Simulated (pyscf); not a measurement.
**Routes from O=Ta(F)(F)–F + hydrogen (H₂)**

Candidate steps break at most two bonds and form at most two. Each was searched with GFN2-xTB (tblite) first. PySCF, gas phase, ωB97X-D3(BJ)/def2-SVP geometries. Energies: ωB97M-D3(BJ)/def2-TZVP, kJ/mol, from the separated reactants, singlet surface; ΔG‡ with ideal gas, 1 atm, RRHO with modes under 100 cm⁻¹ raised to 100, one conformer, R ln 2 for chiral ones without a mode under 150 cm⁻¹.

```tsv
products	type	ΔE‡	ΔE	ΔG‡ 298 K	ΔG‡ 900 K	ν‡ (cm⁻¹)
HO–TaH(F)(F)–F	addition across a multiple bond or ene-type step	115.7	-0.5	153.2	226.8	1460i
HO–Ta(F)–F [singlet] + HF	concerted two-bond exchange	401.9	+275.7	437.2	510.4	1385i
```

Row 2: On the product side the descent ends in an adduct with a F–Ta contact (not fully relaxed), 31.1 kJ/mol under the separated species and 155.2 kJ/mol under the saddle at ωB97X-D3(BJ)/def2-TZVP. 

The other spin state of HO–Ta(F)–F [singlet] is not in these data. Plain bond fissions and candidates not yet searched are not listed, and one of them may be faster. Each barrier is that of the saddle found; lower ones may exist. One closed-shell reference is unstable to symmetry breaking; treat the single-reference values with care. Elements past Kr carry the def2 core potentials, without spin-orbit coupling.
